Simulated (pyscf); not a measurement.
Routes from •H₂C–CH₂–CH₂–CH₂–CH₃ (SMILES [CH2]CCCC)

Candidate steps break at most two bonds and form at most two. Each was searched with GFN2-xTB (tblite) first. PySCF, gas phase, ωB97X-D3(BJ)/def2-SVP geometries. Energies: ωB97M-D3(BJ)/def2-TZVP, kcal/mol, from the reactant's lowest minimum found, doublet surface.

```
products                                              type   ΔE‡     ΔE  ΔG‡ 298 K  ΔG‡ 900 K  ν‡ (cm⁻¹)
-----------------------  ---------------------------------  ----  -----  ---------  ---------  ---------
cyclopropane + •H₂C–CH₃  ring closure with loss of a group  56.8  +29.2       55.4       57.0      1154i
H₃C–CH₂–CH₃ + •HC=CH₂                      1,1-elimination  85.3  +35.0       82.0       83.3      1476i
```

Candidates for which no direct saddle was found, with how the search ended (this doesn't prove that none exists):
- H₃C–CH•–CH₂–CH₂–CH₃ by a 1,2-H shift: saddle search did not converge (the 1,4-H shift, which gives the same radical and is known to be easier, is not covered here)

Under both saddles in the table lies the exit to H₂C=CH–CH₂–CH₂–CH₃ + H• (no saddle counted: cutting one bond, which may have a small barrier of its own, costs +37.3 kcal/mol at ωB97M-D3(BJ)). Other plain bond fissions are not listed, among them the C–C β-scission to H₂C=CH₂ + •H₂C–CH₂–CH₃, which is easier than loss of H• and the usual main decay of this radical. Candidates not yet searched are not listed either. Each barrier is that of the saddle found; lower ones may exist.
